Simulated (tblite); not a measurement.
C5H10N (doublet state).
Atom-mapped SMILES: `[H]/[N:6]=[C:5]/[C:2]([CH3:1])([CH3:3])[CH3:4]` (hydrogens: H7, H8, H9 on C1; H10, H11, H12 on C3; H13, H14, H15 on C4; H16 on N6)

The geometry is computed with GFN2-xTB (gas phase). This method treats the open shell by occupation alone, without spin polarisation.

Task: Give the optimised bond lengths and angles.

Result: 
```json
{"bond": "C1–C2, C2–C3, C2–C4", "length (pm)": "153.5"}
{"bond": "C2–C5", "length (pm)": "148.3"}
{"bond": "C5=N6", "length (pm)": "123.7"}
{"bond": "C1–H7 and 8 like bonds", "length (pm)": "108.8"}
{"bond": "N6–H16", "length (pm)": "101.4"}
```

Bonds in one row agree within 1 pm and their mean is given. A selection of angles:
```json
{"angle": "C2–C1–H7", "degrees": "110.2"}
{"angle": "H7–C1–H8", "degrees": "108.9"}
{"angle": "H7–C1–H9", "degrees": "108.3"}
{"angle": "C1–C2–C3", "degrees": "109.9"}
{"angle": "C1–C2–C5", "degrees": "111.7"}
{"angle": "C3–C2–C5", "degrees": "108.7"}
{"angle": "C4–C2–C5", "degrees": "106.7"}
{"angle": "C2–C3–H12", "degrees": "110.6"}
{"angle": "C2–C5–N6", "degrees": "128.8"}
{"angle": "C5–N6–H16", "degrees": "120.5"}
```

Dihedral angles: C1–C2–C5–N6 15° (synperiplanar); H16–N6–C5–C2 179° (antiperiplanar). The mirror-image conformer, all signs reversed, is as good.

The 4 C–C bonds span 1.483 Å (C2–C5, drawn single) to 1.536 Å (C1–C2, drawn single), a spread of 0.053 Å. Of the pairs four or more bonds apart, N6···H9 is among the closest relative to their van der Waals radii: 2.74 Å, 100 % of the sum of Bondi's values.

Point group: near Cs, missed by 0.34 Å at most; the miss may be what the optimiser left on a soft mode. Its GFN2-xTB frequencies are all real (lowest 34 cm⁻¹). 2 starts were optimised and ended at 0.00 and 2.57 kcal/mol (GFN2-xTB); the lowest of these is shown.

The run took 0.6 s on one thread, AMD EPYC 7B13 (x86_64), on a shared host. These figures are those of the optimisation.
